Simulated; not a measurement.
**CPCl (singlet): wave-function methods side by side at a displaced geometry (v1), cc-pVDZ**

An exercise on one series of results from a longer session: the logs are not shown, and one member is left open.

Program: an electronic-structure code, Gaussian basis. Level of theory: cc-pVDZ, core rule «outside noble gas», up to 11 orbitals frozen. These are calculated values, not measurements.

The runs, in order: UHF; CCSD(T) on RHF; CCSD(T) on UHF; BCCD(T) on RHF; CISD; CCSDT(Q) on RHF; CCSDT(Q) on UHF.

14 further runs of the same task are left out: 8 that didn't finish, 6 set aside as unsound or not needed.

### What is computed

The geometry is a PBE0/def2-TZVP stationary point (not a proven minimum) with its atoms shifted at random (size 0.040 Å).

3 atoms, charge 0, spin multiplicity 1.

Atoms are counted from 1 here; the program's logs count them from 0.

Bond lengths: Cl1–C2 1.638 Å, C2–P3 1.585 Å. Angles: Cl1–C2–P3 176.8°.

Coordinates:

```xyz
3
charge 0, multiplicity 1
Cl   -0.01543   -0.00901    1.62004
C    -0.01627   -0.02515   -0.01821
P     0.03170    0.03416   -1.60183
```

The first run:

File in.yaml:

```yaml
crystal:
  periodic: [false, false, false]
  atoms:
    - {symbol: Cl, position_ang: [-0.015433, -0.009008, 1.620040]}
    - {symbol: C, position_ang: [-0.016266, -0.025151, -0.018213]}
    - {symbol: P, position_ang: [0.031698, 0.034159, -1.601827]}
basis:
  gaussian: {orbitals: cc-pVDZ}
magnetization: {spin_polarized: true, initial_magnetization: 0}
hamiltonian: {xc: hf}
output: {orbitals: {seedname: orbitals}}
```

Started as:

```bash
$ dft run in.yaml --threads 1 --pin off --events-out ev --progress --plain --max-ram 2393MiB
```

Among the steps run: UHF; CCSD(T) on RHF; CCSD(T) on UHF; BCCD(T) on RHF; CISD; CCSDT(Q) on RHF; CCSDT(Q) on UHF.

One of the session's tables, all rows but one given; the rest of the session is left out.

```
   method  from RCCSDT(Q) (meV)
      RHF              +11623.0
      UHF              +11394.2
     RMP2               +1022.2
     UMP2               +2113.0
     CISD               +1977.6
    RCCSD                +604.1
    UCCSD                +645.0
 RCCSD(T)                 +72.1
 UCCSD(T)                     ?
  BCCD(T)                 +70.0
   RCCSDT                 +64.9
   UCCSDT                 +69.4
RCCSDT(Q)                     0
UCCSDT(Q)                  +0.5
```

**Question.** Estimate the row for UCCSD(T).

As computed: from RCCSDT(Q) (meV): +140.6. In the column «from RCCSDT(Q) (meV)» it lies between RCCSD(T) (+72.1) and RCCSD (+604.1).

Among the levels timed on like hardware and quicker than the yardstick, those that no quicker one beats, quickest first: RCCSD(T) (0.72 s, +72.1 meV); BCCD(T) (0.84 s, +70.0 meV).

Limits of these values: The determinant is far from a pure spin state, so its energy mixes those of several spin states (harmless only where they are near-degenerate, as at dissociation). Warnings: restricted reference is unstable; spin contamination. Restricted and unrestricted rows rest on different reference determinants; where their highest levels disagree by more than a few hundredths of an eV, they describe different states and don't form one ladder.

Cost: 7 timed runs behind this (inputs of 3 atoms) took 0.72 to 48 s of wall time each (median 1.8 s), on one thread of Arm Neoverse V2. For example: BCCD(T)/cc-pVDZ, 0.84 s; CCSD(T)/cc-pVDZ (2 runs), 0.72 to 4.2 s each; CCSDT(Q)/cc-pVDZ (2 runs), 13 to 48 s each. Each time covers all that its run computed. The hosts were shared, so the times are rough. The program was a development build.
